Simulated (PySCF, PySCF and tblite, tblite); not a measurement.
# C5H8: conformers and averaged spectra

Aim: find the conformers of C5H8 (`C#CCCC`), weigh them, and average their properties.

Programs: PySCF 2.14.0 with density-fitted response routines of our own, and tblite 0.8.0. All values are computed, except where a source is named. Atoms count from 0 throughout.

## (1) The starting structure

13 atoms, charge 0, multiplicity 1; geometry from: MMFF94s geometry.

Bonds of the start (Å): C0–C1 1.22, C0–H5 1.05, C1–C2 1.45, C2–C3 1.54, C2–H6 1.10, C2–H7 1.10, C3–C4 1.54, C3–H8 1.09, C3–H9 1.09, C4–H10 1.10, C4–H11 1.09, C4–H12 1.09.

## (2) GFN2-xTB relaxation, conformer 1

Job settings and geometry (Å):

```
{"job": {"xc": "GFN2-xTB", "basis": "xTB", "kind": "relax"}, "charge": 0, "multiplicity": 1}
C      2.566400    -0.080200     0.600300
C      1.455300     0.408900     0.519900
C      0.126800     0.995300     0.449100
C     -0.742600     0.348700    -0.642200
C     -1.143700    -1.088600    -0.280400
H      3.526700    -0.506000     0.661800
H      0.218000     2.069200     0.210600
H     -0.377400     0.936200     1.422400
H     -0.211500     0.343900    -1.595200
H     -1.659300     0.933000    -0.759300
H     -1.803000    -1.492900    -1.065900
H     -1.685600    -1.126200     0.665800
H     -0.274500    -1.740900    -0.204600
```

Command:

```bash
> OMP_NUM_THREADS=1 python ens_run.py task.json out
```

This one command runs the whole study; its stages follow in the order run.

Output:

```text
step      E/eV     max force
  0    -400.25780    2.046
  1    -400.18210    5.472
  2    -400.28765    0.283
  3    -400.29154    0.195
  4    -400.29774    0.110
  5    -400.29860    0.081
  6    -400.29974    0.063
  7    -400.30007    0.050
  8    -400.30044    0.044
  9    -400.30066    0.040
 10    -400.30066    0.040
 11    -400.30079    0.037
 12    -400.30122    0.040
 13    -400.30134    0.041
 14    -400.30181    0.109
 15    -400.30182    0.288
 16    -400.30224    0.055
 17    -400.30245    0.075
 18    -400.30284    0.133
 19    -400.30319    0.120
 20    -400.30349    0.052
 21    -400.30363    0.027
 22    -400.30372    0.032
 23    -400.30385    0.050
 24    -400.30406    0.055
 25    -400.30436    0.053
 26    -400.30467    0.050
 27    -400.30494    0.052
 28    -400.30516    0.044
 29    -400.30534    0.033
 30    -400.30547    0.031
 31    -400.30557    0.027
 32    -400.30569    0.029
 33    -400.30583    0.031
 34    -400.30595    0.025
 35    -400.30603    0.020
 36    -400.30608    0.019
 37    -400.30613    0.020
 38    -400.30618    0.020
 39    -400.30623    0.014
 40    -400.30625    0.013
 41    -400.30626    0.013
 42    -400.30628    0.014
 43    -400.30631    0.018
 44    -400.30635    0.018
 45    -400.30638    0.011
 46    -400.30639    0.010
 47    -400.30640    0.010
 48    -400.30641    0.009
 49    -400.30642    0.007
 50    -400.30643    0.006
 51    -400.30643    0.006
 52    -400.30644    0.008
 53    -400.30645    0.009
 54    -400.30646    0.008
 55    -400.30647    0.009
 56    -400.30648    0.009
 57    -400.30649    0.009
 58    -400.30650    0.008
 59    -400.30651    0.006
 60    -400.30651    0.006
 61    -400.30652    0.006
 62    -400.30652    0.007
 63    -400.30653    0.005
 64    -400.30653    0.004
```

Relaxing gained 0.049 eV and moved the atoms by 0.07 Å on average (rms).

**GFN2-xTB relaxation, conformer 2**

Job settings and geometry (Å):

```
{"job": {"xc": "GFN2-xTB", "basis": "xTB", "kind": "relax"}, "charge": 0, "multiplicity": 1}
C      2.959200     0.561100    -0.341100
C      1.868400     0.188200     0.019900
C      0.565300    -0.287600     0.489200
C     -0.555200     0.217800    -0.447600
C     -1.922200    -0.270100     0.032000
H      3.901600     0.900800    -0.671300
H      0.376300     0.075100     1.503200
H      0.556100    -1.375000     0.526200
H     -0.372000    -0.146600    -1.461100
H     -0.555300     1.305500    -0.474000
H     -2.703200     0.095300    -0.653400
H     -2.148700     0.096500     1.032600
H     -1.974700    -1.360500     0.049300
```

Output:

```text
step      E/eV     max force
  0    -400.27868    1.081
  1    -400.27595    2.296
  2    -400.29674    0.283
  3    -400.30043    0.248
  4    -400.30302    0.129
  5    -400.30498    0.107
  6    -400.30545    0.065
  7    -400.30584    0.041
  8    -400.30598    0.027
  9    -400.30598    0.027
 10    -400.30602    0.049
 11    -400.30608    0.062
 12    -400.30616    0.027
 13    -400.30627    0.037
 14    -400.30632    0.030
 15    -400.30638    0.025
 16    -400.30643    0.027
 17    -400.30647    0.022
 18    -400.30650    0.013
 19    -400.30652    0.011
 20    -400.30654    0.012
 21    -400.30655    0.011
 22    -400.30656    0.007
 23    -400.30656    0.005
 24    -400.30657    0.006
 25    -400.30657    0.006
 26    -400.30657    0.003
```

Gain 0.028 eV; displacement 0.02 Å root mean square.

## (3) DFT optimisation, start 1: PBE0-D3(BJ)/def2-SVP

Job settings and geometry (Å):

```
{"job": {"kind": "geom", "xc": "PBE0", "basis": "def2-SVP", "d3": "d3bj", "grid": 1, "maxiter": 40}, "charge": 0, "multiplicity": 1}
C      2.488610    -0.129728     0.575641
C      1.415341     0.396684     0.524888
C      0.111024     1.021468     0.438074
C     -0.762518     0.359264    -0.633947
C     -1.096485    -1.083266    -0.276320
H      3.432340    -0.584168     0.629458
H      0.246765     2.081268     0.202153
H     -0.382166     0.949004     1.412211
H     -0.235922     0.385837    -1.590634
H     -1.685351     0.934539    -0.741194
H     -1.687105    -1.545388    -1.064044
H     -1.666123    -1.126309     0.650186
H     -0.182796    -1.658717    -0.144200
```

Output:

```text
step      E/eV     max force
  0     -5303.48360   1.2718
  1     -5303.53849   0.1771
  2     -5303.53868   0.0659
  3     -5303.53976   0.0171
```

It took 14 s on 1 thread of Arm Neoverse V1, shared host; peak memory 0.48 GiB.

Gain 0.056 eV; displacement 0.05 Å root mean square.

## (4) DFT optimisation, start 2: PBE0-D3(BJ)/def2-SVP

Job settings and geometry (Å):

```
{"job": {"kind": "geom", "xc": "PBE0", "basis": "def2-SVP", "d3": "d3bj", "grid": 1, "maxiter": 40}, "charge": 0, "multiplicity": 1}
C      2.928451     0.560283    -0.341512
C      1.862355     0.174614     0.041027
C      0.560144    -0.279792     0.483150
C     -0.553895     0.214996    -0.445430
C     -1.919754    -0.267786     0.025554
H      3.868193     0.892824    -0.667538
H      0.382967     0.086472     1.499076
H      0.557252    -1.373800     0.511532
H     -0.363582    -0.146647    -1.458432
H     -0.538066     1.306799    -0.475134
H     -2.701318     0.088400    -0.641673
H     -2.131439     0.099591     1.028040
H     -1.955697    -1.355467     0.045099
```

Output:

```text
step      E/eV     max force
  0     -5303.47867   1.2450
  1     -5303.53160   0.1767
  2     -5303.53234   0.0262
  3     -5303.53237   0.0186
```

Wall time 14 s (1 thread of Arm Neoverse V1, shared host); peak memory 0.48 GiB.

Gain 0.054 eV; displacement 0.03 Å root mean square.

## (5) Shieldings, conformer 1: WP04/pcSseg-1 in chloroform

Job settings and geometry (Å):

```
{"job": {"xc": "WP04", "basis": "pcSseg-1", "solvent": "chloroform", "kind": "nmr", "pop": true}, "charge": 0, "multiplicity": 1}
C      2.528308    -0.121964     0.615717
C      1.439629     0.403679     0.536810
C      0.124042     1.021701     0.418573
C     -0.778088     0.350859    -0.624055
C     -1.112693    -1.094002    -0.294585
H      3.495157    -0.583116     0.689401
H      0.255423     2.087825     0.167870
H     -0.369979     0.999117     1.406171
H     -0.284285     0.408283    -1.607990
H     -1.703439     0.944355    -0.705991
H     -1.745618    -1.544798    -1.073463
H     -1.654202    -1.170125     0.661999
H     -0.198642    -1.701327    -0.208186
```

Output:

```text
coarse grid: 10392 points
cycle   1  E = -200.2043732250  dE =  2.782e-01  |g| = 6.022e-01  |ddm| = 3.297e+00
cycle   2  E = -200.1831772588  dE =  2.120e-02  |g| = 6.625e-01  |ddm| = 1.157e+00
cycle   3  E = -200.3017415702  dE = -1.186e-01  |g| = 7.510e-02  |ddm| = 6.172e-01
cycle   4  E = -200.3025311552  dE = -7.896e-04  |g| = 4.896e-02  |ddm| = 8.306e-02
cycle   5  E = -200.3030579581  dE = -5.268e-04  |g| = 1.722e-02  |ddm| = 3.914e-02
cycle   6  E = -200.3031305072  dE = -7.255e-05  |g| = 2.957e-03  |ddm| = 1.327e-02
cycle   7  E = -200.3031327295  dE = -2.222e-06  |g| = 4.213e-04  |ddm| = 2.901e-03
final grid: 99016 points
cycle   8  E = -200.3524738149  dE = -4.415e-05  |g| = 6.826e-03  |ddm| = 3.890e-02
cycle   9  E = -200.3524676403  dE =  6.175e-06  |g| = 8.406e-03  |ddm| = 1.213e-02
cycle  10  E = -200.3524854871  dE = -1.785e-05  |g| = 1.633e-03  |ddm| = 6.848e-03
cycle  11  E = -200.3524861064  dE = -6.193e-07  |g| = 4.482e-04  |ddm| = 1.283e-03
cycle  12  E = -200.3524861525  dE = -4.603e-08  |g| = 1.262e-04  |ddm| = 3.697e-04
cycle  13  E = -200.3524861566  dE = -4.083e-09  |g| = 1.907e-05  |ddm| = 1.182e-04
cycle  14  E = -200.3524861566  dE = -7.577e-11  |g| = 5.905e-06  |ddm| = 1.853e-05
converged SCF energy = -200.3524861566

GIAO shielding tensors (ppm)
atom      isotropic    diamagn.    paramagn.     s11        s22        s33       span
  0 C      104.748     257.207    -152.459     26.739     31.601    255.906    229.167
  1 C       91.089     262.477    -171.388    -13.356     -7.148    293.771    307.127
  2 C      149.294     251.289    -101.995    135.949    150.179    161.755     25.807
  3 C      145.714     248.422    -102.708    138.658    142.985    155.498     16.840
  4 C      156.736     248.349     -91.613    145.101    154.071    171.035     25.934
  5 H       29.655      33.839      -4.184     24.547     24.773     39.643     15.096
  6 H       29.179      27.540       1.639     24.033     28.303     35.200     11.167
  7 H       29.503      29.520      -0.017     25.283     28.422     34.805      9.521
  8 H       30.188      31.142      -0.954     26.243     29.030     35.293      9.050
  9 H       30.204      29.956       0.247     25.640     28.827     36.144     10.503
 10 H       30.494      28.610       1.884     26.526     27.876     37.081     10.556
 11 H       30.782      30.320       0.462     27.318     28.566     36.461      9.142
 12 H       30.158      31.503      -1.344     25.832     30.215     34.429      8.597
```

Wall time 9 s (1 thread of Arm Neoverse V1, shared host); peak memory 0.72 GiB.

Key values: HOMO -8.77 eV, LUMO -0.91 eV; dipole 0.96 D.

## (6) Single-point energy, conformer 1: B3LYP/def2-TZVP in chloroform

Changed since step 5:

```diff
@@ -1,2 +1,2 @@
-{"job": {"xc": "WP04", "basis": "pcSseg-1", "solvent": "chloroform", "kind": "nmr", "pop": true}, "charge": 0, "multiplicity": 1}
+{"job": {"xc": "B3LYP", "basis": "def2-TZVP", "solvent": "chloroform", "kind": "sp"}, "charge": 0, "multiplicity": 1}
 C      2.528308    -0.121964     0.615717
```

Output:

```text
coarse grid: 10392 points
cycle   1  E = -195.3142771804  dE =  3.264e-01  |g| = 4.599e-01  |ddm| = 3.054e+00
cycle   2  E = -195.3049303021  dE =  9.347e-03  |g| = 4.937e-01  |ddm| = 8.957e-01
cycle   3  E = -195.3697186429  dE = -6.479e-02  |g| = 4.319e-02  |ddm| = 4.792e-01
cycle   4  E = -195.3700420822  dE = -3.234e-04  |g| = 2.257e-02  |ddm| = 4.803e-02
cycle   5  E = -195.3701463795  dE = -1.043e-04  |g| = 9.628e-03  |ddm| = 1.884e-02
cycle   6  E = -195.3701666434  dE = -2.026e-05  |g| = 3.512e-03  |ddm| = 6.757e-03
cycle   7  E = -195.3701696850  dE = -3.042e-06  |g| = 2.840e-04  |ddm| = 2.738e-03
final grid: 99016 points
cycle   8  E = -195.3639546673  dE = -4.873e-05  |g| = 5.232e-03  |ddm| = 9.876e-02
cycle   9  E = -195.3639518978  dE =  2.770e-06  |g| = 6.087e-03  |ddm| = 9.566e-03
cycle  10  E = -195.3639611517  dE = -9.254e-06  |g| = 1.097e-03  |ddm| = 5.126e-03
cycle  11  E = -195.3639613955  dE = -2.438e-07  |g| = 4.751e-04  |ddm| = 8.192e-04
cycle  12  E = -195.3639614477  dE = -5.219e-08  |g| = 1.050e-04  |ddm| = 3.344e-04
cycle  13  E = -195.3639614504  dE = -2.712e-09  |g| = 2.127e-05  |ddm| = 9.545e-05
cycle  14  E = -195.3639614505  dE = -1.106e-10  |g| = 3.060e-06  |ddm| = 1.878e-05
converged SCF energy = -195.3639614505
```

Wall time 8.1 s (1 thread of Arm Neoverse V1, shared host); peak memory 0.9 GiB.

This run: HOMO -7.46 eV, LUMO 0.65 eV; dipole 1.08 D.

## (7) Shieldings, conformer 2: WP04/pcSseg-1 in chloroform

Job settings and geometry (Å):

```
{"job": {"xc": "WP04", "basis": "pcSseg-1", "solvent": "chloroform", "kind": "nmr", "pop": false}, "charge": 0, "multiplicity": 1}
C      2.969299     0.562366    -0.337355
C      1.883887     0.178985     0.039044
C      0.564615    -0.267599     0.466523
C     -0.570301     0.211025    -0.443097
C     -1.932213    -0.270558     0.027259
H      3.935772     0.897911    -0.663603
H      0.384322     0.081288     1.498730
H      0.558517    -1.370803     0.517248
H     -0.374857    -0.139069    -1.469744
H     -0.549277     1.312092    -0.488471
H     -2.733905     0.083384    -0.637638
H     -2.157918     0.092461     1.042792
H     -1.982331    -1.370997     0.052070
```

Output:

```text
coarse grid: 10392 points
cycle   1  E = -200.2067605858  dE =  2.774e-01  |g| = 5.991e-01  |ddm| = 3.375e+00
cycle   2  E = -200.1903988524  dE =  1.636e-02  |g| = 6.464e-01  |ddm| = 1.192e+00
cycle   3  E = -200.3036908900  dE = -1.133e-01  |g| = 6.269e-02  |ddm| = 6.037e-01
cycle   4  E = -200.3044037402  dE = -7.129e-04  |g| = 3.307e-02  |ddm| = 7.077e-02
cycle   5  E = -200.3045925943  dE = -1.889e-04  |g| = 1.921e-02  |ddm| = 3.330e-02
cycle   6  E = -200.3046831236  dE = -9.053e-05  |g| = 2.518e-03  |ddm| = 1.323e-02
cycle   7  E = -200.3046846770  dE = -1.553e-06  |g| = 4.074e-04  |ddm| = 2.135e-03
final grid: 99016 points
cycle   8  E = -200.3532458392  dE = -4.173e-05  |g| = 7.318e-03  |ddm| = 4.013e-02
cycle   9  E = -200.3532387063  dE =  7.133e-06  |g| = 9.020e-03  |ddm| = 1.293e-02
cycle  10  E = -200.3532595169  dE = -2.081e-05  |g| = 1.502e-03  |ddm| = 7.190e-03
cycle  11  E = -200.3532600380  dE = -5.211e-07  |g| = 4.609e-04  |ddm| = 1.259e-03
cycle  12  E = -200.3532600865  dE = -4.853e-08  |g| = 1.317e-04  |ddm| = 3.900e-04
cycle  13  E = -200.3532600909  dE = -4.438e-09  |g| = 1.625e-05  |ddm| = 1.170e-04
cycle  14  E = -200.3532600910  dE = -5.122e-11  |g| = 5.879e-06  |ddm| = 1.490e-05
converged SCF energy = -200.3532600910

GIAO shielding tensors (ppm)
atom      isotropic    diamagn.    paramagn.     s11        s22        s33       span
  0 C      105.942     257.060    -151.118     31.247     31.364    255.216    223.969
  1 C       90.870     257.711    -166.841    -14.525     -8.567    295.701    310.226
  2 C      148.879     253.188    -104.309    131.517    147.154    167.967     36.450
  3 C      144.031     248.885    -104.854    130.198    143.270    158.625     28.426
  4 C      155.361     246.531     -91.171    145.053    148.592    172.437     27.384
  5 H       29.674      33.668      -3.994     24.710     24.726     39.586     14.876
  6 H       29.505      29.709      -0.204     24.629     29.785     34.102      9.473
  7 H       29.505      29.634      -0.129     24.627     29.789     34.099      9.472
  8 H       30.126      31.445      -1.319     25.900     30.038     34.438      8.537
  9 H       30.125      31.497      -1.372     25.900     30.037     34.438      8.538
 10 H       30.426      27.741       2.685     26.433     27.841     37.004     10.570
 11 H       30.699      29.392       1.307     26.926     29.020     36.152      9.225
 12 H       30.698      29.344       1.354     26.925     29.018     36.152      9.226
```

It took 7.8 s on 1 thread of Arm Neoverse V1, shared host; peak memory 0.72 GiB.

In short: HOMO -8.79 eV, LUMO -0.86 eV; dipole 1.02 D.

## (8) Single-point energy, conformer 2: B3LYP/def2-TZVP in chloroform

Changed since step 7:

```diff
@@ -1,2 +1,2 @@
-{"job": {"xc": "WP04", "basis": "pcSseg-1", "solvent": "chloroform", "kind": "nmr", "pop": false}, "charge": 0, "multiplicity": 1}
+{"job": {"xc": "B3LYP", "basis": "def2-TZVP", "solvent": "chloroform", "kind": "sp"}, "charge": 0, "multiplicity": 1}
 C      2.969299     0.562366    -0.337355
```

Output:

```text
coarse grid: 10392 points
cycle   1  E = -195.3152250552  dE =  3.265e-01  |g| = 4.572e-01  |ddm| = 3.288e+00
cycle   2  E = -195.3085114969  dE =  6.714e-03  |g| = 4.816e-01  |ddm| = 9.241e-01
cycle   3  E = -195.3701406214  dE = -6.163e-02  |g| = 3.963e-02  |ddm| = 4.955e-01
cycle   4  E = -195.3703804095  dE = -2.398e-04  |g| = 2.349e-02  |ddm| = 4.465e-02
cycle   5  E = -195.3705078032  dE = -1.274e-04  |g| = 7.177e-03  |ddm| = 2.070e-02
cycle   6  E = -195.3705169547  dE = -9.152e-06  |g| = 3.632e-03  |ddm| = 6.222e-03
cycle   7  E = -195.3705202662  dE = -3.311e-06  |g| = 2.281e-04  |ddm| = 2.282e-03
final grid: 99016 points
cycle   8  E = -195.3646077337  dE = -4.893e-05  |g| = 5.521e-03  |ddm| = 9.985e-02
cycle   9  E = -195.3646050048  dE =  2.729e-06  |g| = 6.351e-03  |ddm| = 1.108e-02
cycle  10  E = -195.3646152129  dE = -1.021e-05  |g| = 7.764e-04  |ddm| = 5.251e-03
cycle  11  E = -195.3646153162  dE = -1.033e-07  |g| = 4.522e-04  |ddm| = 6.901e-04
cycle  12  E = -195.3646153619  dE = -4.578e-08  |g| = 1.319e-04  |ddm| = 3.095e-04
cycle  13  E = -195.3646153663  dE = -4.328e-09  |g| = 1.818e-05  |ddm| = 1.128e-04
cycle  14  E = -195.3646153663  dE = -7.816e-11  |g| = 2.717e-06  |ddm| = 2.088e-05
converged SCF energy = -195.3646153663
```

Wall time 7.8 s (1 thread of Arm Neoverse V1, shared host); peak memory 0.88 GiB.

This run: HOMO -7.48 eV, LUMO 0.73 eV; dipole 1.11 D.

(Continued in part 2 of 3.)
